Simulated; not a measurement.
Relaxations of different proposals for one formula. CHO, drawn as [CH]=O. Multiplicity 2 throughout.

Atoms are numbered as in this geometry, which each start damages in one way:

```xyz
3

C     -0.0293     0.3379     0.0254
O      1.0341    -0.1732    -0.0009
H     -1.0048    -0.1647    -0.0245
```
Charge 0, spin multiplicity 2.

Level of theory: frozen-core CCSD(T)/def2-TZVP, unrestricted.

|  | start | first stationary point | final structure | point group | ΔE (kcal/mol) |
|---|---|---|---|---|---|
| A | positions of C1 and O2 exchanged | minimum | lost C–H; formed O–H (bonds: 1 C–O, 1 H–O) | Cs | 42.1 |
| B | all coordinates scaled by 1.25 | minimum | same bonds | Cs | 0.0 |
| C | every atom displaced at random, sigma 0.10 A | minimum | same bonds | Cs | 0.0 |
| D | bond C1-H3 stretched by 0.9 A | very flat minimum | separated CO + H (closest contact O···H 4.3 Å) | Cs | 16.6 |
| E | all coordinates scaled by 0.88 | minimum | same bonds | Cs | 0.0 |
| F | every atom displaced at random, sigma 0.30 A | minimum | same bonds | Cs | 0.0 |
| G | every atom displaced at random, sigma 0.20 A | minimum | same bonds | Cs | 0.0 |
| H | bond C1-O2 stretched by 0.5 A | minimum | same bonds | Cs | 0.0 |

ΔE is the electronic energy of the final structure above the lowest one found. Bonds are judged by distance (1.2 times the sum of covalent radii, 1.32 for bridging hydrogen, 1.5 where pieces are held stiffly; atoms across a flat four-ring of two O, N, S or halogen bridges, and doubly bridged s-block atoms, are not joined). An optimiser finds the nearest stationary point, so a lower structure may exist.
D: Which piece holds the spin is not read from the run.
D: Distances between the pieces and their soft modes are only loosely converged.
